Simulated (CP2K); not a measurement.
**C3H4Cl (SMILES C/C=[C]/Cl): GFN2-xTB**

Aim: the energy difference between two shapes of C3H4Cl at GFN2-xTB, from 2 runs. 

The calculation is run with CP2K 2026.2.

4 further runs of the same task are left out: 4 set aside as unsound or not needed.

## 1. The molecule

C3H4Cl has 8 atoms, charge 0, and is taken as a doublet. As SMILES, `C/C=[C]/Cl`. Geometry: relaxed at GFN2-xTB.

Bond lengths: C1–C2 1.503 Å, C2–C3 1.303 Å, C3–Cl4 1.657 Å, C1–H5 1.088 Å, C1–H6 1.086 Å, C1–H7 1.088 Å, C2–H8 1.094 Å. Angles: C1–C2–C3 123.7°, C2–C3–Cl4 136.4°, C1–C2–H8 115.2°, C3–C2–H8 121.1°, C2–C1–H5 110.5°, C2–C1–H6 110.3°, C2–C1–H7 110.6°, H5–C1–H6 108.7°, H5–C1–H7 107.9°, H6–C1–H7 108.8°.

## 2. The energy at GFN2-xTB

File qs.inp:

```
&GLOBAL
    PROJECT qs
    RUN_TYPE ENERGY
    PRINT_LEVEL MEDIUM
&END GLOBAL

&FORCE_EVAL
    METHOD QS
    &DFT
        MULTIPLICITY 2
        SPIN_POLARIZED T
        # Quickstep
        &QS
            METHOD XTB
            EPS_DEFAULT 1.0E-10
            &XTB
                GFN_TYPE TBLITE
                &TBLITE
                    METHOD GFN2
                &END TBLITE
                CHECK_ATOMIC_CHARGES F
            &END XTB
        &END QS
        # no periodic images
        &POISSON
            PERIODIC NONE
            POISSON_SOLVER ANALYTIC
        &END POISSON
        # SCF settings
        &SCF
            SCF_GUESS ATOMIC
            EPS_SCF 1.0E-06
            MAX_SCF 150
            ADDED_MOS 8
            &DIAGONALIZATION
                ALGORITHM STANDARD
            &END DIAGONALIZATION
            &MIXING
                METHOD DIRECT_P_MIXING
                ALPHA 0.4
            &END MIXING
            &SMEAR ON
                METHOD FERMI_DIRAC
                ELECTRONIC_TEMPERATURE [K] 300
            &END SMEAR
        &END SCF
        &PRINT
            &MOMENTS
                PERIODIC F
                REFERENCE COM
                MAX_MOMENT 1
            &END MOMENTS
            &MO ON
                ENERGIES T
                OCCUPATION_NUMBERS T
                NDIGITS 6
                &EACH
                    QS_SCF 0
                &END EACH
                ADD_LAST NUMERIC
            &END MO
            &HIRSHFELD OFF
            &END HIRSHFELD
        &END PRINT
    &END DFT
    &SUBSYS
        # box in angstrom
        &CELL
            ABC 9.6 12.4 10
            PERIODIC NONE
        &END CELL
        &COORD
            C      4.598630     7.937670     4.977940
            C      4.612230     6.446750     5.169050
            C      5.290520     5.626810     4.416750
            Cl     5.527690     3.989140     4.337550
            H      4.189820     8.193740     4.002350
            H      3.991940     8.410860     5.743860
            H      5.608060     8.339830     5.032670
            H      4.000310     6.078640     5.997650
        &END COORD
    &END SUBSYS
&END FORCE_EVAL
```

Started as:

```sh
OMP_NUM_THREADS=1 cp2k.psmp -i qs.inp -o qs.out
```

Log:

```text
CP2K| version string:                                       CP2K version 2026.2
[...]
 GLOBAL| Method name                                                        CP2K
[...]
 GLOBAL| Run type                                                         ENERGY
[...]
                             - Atoms:                                          8
[...]
                             - Spherical basis functions:                     25
[...]
 Number of electrons:                                                         12
[...]
  *** SCF run converged in    16 steps ***
[...]
  Fermi energy:                                                -0.33123950130407
[...]
 TB_DIPOLE| Moment [Debye]         -0.50554461       1.51824443       0.43066810
 TB_DIPOLE| Derivative [a.u.]       0.00000000       0.00000000       0.00000000
[...]
 ENERGY| Total FORCE_EVAL ( QS ) energy [hartree]            -12.901365261507495
[...]
```

Run time: 0.89 s. Hardware: 1 thread of AMD EPYC 9R45 (Zen 5), shared host; peak memory 0.19 GiB.

## 3. The distorted shape

File job.inp:

```
&global
    project_name job
    run_type ENERGY
    print_level MEDIUM
&end global

&force_eval
    method QUICKSTEP
    &dft
        charge 0
        multiplicity 2
        lsd T
        ! Quickstep
        &qs
            method XTB
            eps_default 1.0E-10
            &xtb
                gfn_type TBLITE
                &tblite
                    method GFN2
                &end tblite
                check_atomic_charges F
            &end xtb
        &end qs
        &poisson
            periodic NONE
            poisson_solver ANALYTIC
        &end poisson
        ! SCF settings
        &scf
            scf_guess ATOMIC
            eps_scf 1.0E-06
            max_scf 150
            added_mos 8
            &diagonalization
                algorithm STANDARD
            &end diagonalization
            &mixing
                method DIRECT_P_MIXING
                alpha 0.4
            &end mixing
            &smear ON
                method FERMI_DIRAC
                electronic_temperature [K] 300
            &end smear
        &end scf
        ! extra output
        &print
            &moments
                periodic F
                reference COM
                max_moment 1
            &end moments
            &mo ON
                energies T
                occupation_numbers T
                ndigits 6
                &each
                    qs_scf 0
                &end each
                add_last NUMERIC
            &end mo
            &hirshfeld OFF
            &end hirshfeld
        &end print
    &end dft
    &subsys
        &cell
            abc [angstrom] 9.6 12.5 10
            periodic NONE
        &end cell
        &coord
            C      4.576970     7.830509     5.072792
            C      4.566428     6.466750     5.280063
            C      5.305062     5.631931     4.336632
            Cl     5.486838     4.013723     4.354779
            H      4.185074     8.239465     3.995690
            H      4.035093     8.486277     5.886345
            H      5.598515     8.423062     5.082920
            H      4.001485     6.152605     6.004310
        &end coord
    &end subsys
&end force_eval
```

Started as:

```sh
OMP_NUM_THREADS=1 cp2k.psmp -i job.inp -o job.out
```

Log:

```text
CP2K| version string:                                       CP2K version 2026.2
[...]
 GLOBAL| Method name                                                        CP2K
[...]
 GLOBAL| Run type                                                         ENERGY
[...]
                             - Atoms:                                          8
[...]
                             - Spherical basis functions:                     25
[...]
 Number of electrons:                                                         12
[...]
  *** SCF run converged in    17 steps ***
[...]
  Fermi energy:                                                -0.34680433772580
[...]
 TB_DIPOLE| Moment [Debye]         -0.43127269       0.91675843       0.45294331
 TB_DIPOLE| Derivative [a.u.]       0.00000000       0.00000000       0.00000000
[...]
 ENERGY| Total FORCE_EVAL ( QS ) energy [hartree]            -12.843300660158805
[...]
```

It took 0.91 s on 1 thread of AMD EPYC 9R45 (Zen 5), shared host; peak memory 0.19 GiB.

## 4. Summary of results

At GFN2-xTB:

| quantity | value |
| --- | --- |
| first shape: total energy | -12.90137 Eh |
| first shape: dipole moment (from atomic charges alone) | 1.66 D |
| first shape: HOMO energy (highest over α and β) | -9.42 eV |
| first shape: LUMO energy (lowest over α and β) | -8.61 eV |
| distorted shape: total energy | -12.84330 Eh |
| distorted shape: dipole moment (from atomic charges alone) | 1.11 D |
| distorted shape: HOMO energy (highest over α and β) | -9.87 eV |
| distorted shape: LUMO energy (lowest over α and β) | -9.01 eV |
| energy change with the atoms displaced | 1.580 eV |

In words: With the atoms displaced the energy rises by 1.58 eV (152 kJ/mol). The dipole (first shape) comes from point charges on the atoms alone, without atomic dipoles, so it is partial. The dipole (distorted shape) comes from point charges on the atoms alone, without atomic dipoles, so it is partial.
